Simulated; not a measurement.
One group Y is varied and pulled off as a radical: football cage [(HSn)11(YSn)O14(OH)6]2+, five-coordinate site. Isolated molecules, 0 K electronic values unless said otherwise. Each species was relaxed from one start; no search for lower structures was made at this level. In the def2 sets, heavy atoms carry core potentials. Quantity: electronic energy of homolysis of the metal–ligand bond (relaxed doublet parts, no counterpoise, zero-point or spin–orbit term). Level 1: PBE-D3(BJ)/def2-SVP. Level 2: B3LYP-D3(BJ)/def2-SVP // PBE-D3(BJ)/def2-SVP. B3LYP has the VWN-RPA correlation part, as in Gaussian. In def2-SVP the basis set superposition error makes bonds too strong.

| case | level 1 (kcal/mol) | level 2 (kcal/mol) |
|---|---|---|
| allyl: football cage [(HSn)11(allylSn)O14(OH)6]2+, five-coordinate site | 57.7 | 57.9 |
| trifluoromethyl: football cage [(HSn)11(trifluoromethylSn)O14(OH)6]2+, five-coordinate site | 59.0 | withheld |
| tert-butyl: football cage [(HSn)11(tert-butylSn)O14(OH)6]2+, five-coordinate site | 67.3 | 68.5 |
| benzyl: football cage [(HSn)11(benzylSn)O14(OH)6]2+, five-coordinate site | 68.1 | 69.9 |
| isopropyl: football cage [(HSn)11(isopropylSn)O14(OH)6]2+, five-coordinate site | 68.8 | 69.7 |
| n-butyl: football cage [(HSn)11(n-butylSn)O14(OH)6]2+, five-coordinate site | 72.5 | 73.0 |
| methyl: football cage [(HSn)11(methylSn)O14(OH)6]2+, five-coordinate site | 73.8 | 73.5 |
| vinyl: football cage [(HSn)11(vinylSn)O14(OH)6]2+, five-coordinate site | 78.3 | 79.6 |

Question: Fit level 2 = a + b·x to the 7 complete rows by least squares, with x = level 1 in kcal/mol. Give a, b and the rms residual, and predict the withheld value.

Answer: Means of the 7 rows: x̄ = 69.5, ȳ = 70.3 kcal/mol. Σ(x − x̄)² = 251.46 and Σ(x − x̄)(y − ȳ) = 254.96, so b = 1.014 and a = ȳ − b·x̄ = -0.17 kcal/mol. The rms residual is 0.66 kcal/mol. At x = 59 the line gives 59.7 kcal/mol. The run for trifluoromethyl: football cage [(HSn)11(trifluoromethylSn)O14(OH)6]2+, five-coordinate site gave 58.6 kcal/mol, so the line is off by 1.1 kcal/mol, within twice the rms residual.

Codes: unnamed code.
